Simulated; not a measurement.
Ideal-gas functions of C$_{2}$H$_{4}$ClNO, SMILES `N/C(Cl)=C\O` at 298.15 K and 1 bar, from a frequency run at PBE0-D4/def2-TZVP.

Molar mass 93.51 g/mol, point group Cs (symmetry number 1), electronic degeneracy 1, moments of inertia 59.679, 201.698, 258.659 u Å². Harmonic wavenumbers (cm⁻¹, unscaled): 242, 242, 289, 354, 468, 484, 673, 797, 881, 929, 1091, 1191, 1211, 1330, 1403, 1643, 1762, 3246, 3516, 3584, 3701.

Use S(trans) = R[1.5 ln M + 2.5 ln T − 1.1517]; rotational temperatures θ = 24.2544 K / I; S(rot) = R[ln(√π/σ · √(T³/θAθBθC)) + 1.5]; for each mode x = 1.438777 ν̃/T, S = R[x/(eˣ − 1) − ln(1 − e⁻ˣ)] and H = RT x/(eˣ − 1); 1 cm⁻¹ = 0.0119627 kJ/mol; R = 8.31446 J/(mol·K).

Question: By hand: the entropy, in J/(mol·K).

Answer: Translation 165.5. Rotation: θ = 0.4064, 0.1203, 0.0938 K, giving 110.7. Vibration, mode by mode: 7.48, 7.48, 6.19, 4.80, 3.11, 2.93, 1.42, 0.88, 0.63, 0.52, 0.27, 0.18, 0.17, 0.10, 0.07, 0.03, 0.02, 0.00, 0.00, 0.00, 0.00, in all 36.3. Electronic 0.0. Sum 312.5 J/(mol·K).

Question: By hand: H − E and G − E in kJ/mol, counted from the electronic energy.

Answer: Zero-point energy ½ × 29037 × 0.0119627 = 173.7; thermal vibration 7.0; translation, rotation and pV give 4 RT = 9.9. H − E = 190.6 kJ/mol, and G − E = 190.6 − 298.15 × 312.5/1000 = 97.4 kJ/mol.

Vibration gives 12 % of the entropy. The sum counts one conformer and one mirror image; others add a mixing term.

Wall times of runs on this molecule (9 atoms): PBE0-D4/def2-TZVP relaxation, 40 s; PBE0-D4/def2-TZVP vibrational analysis, 3.1 min. They ran on 2 threads of Arm Neoverse V1. The hosts were shared, so the times are rough. The program was a development build.
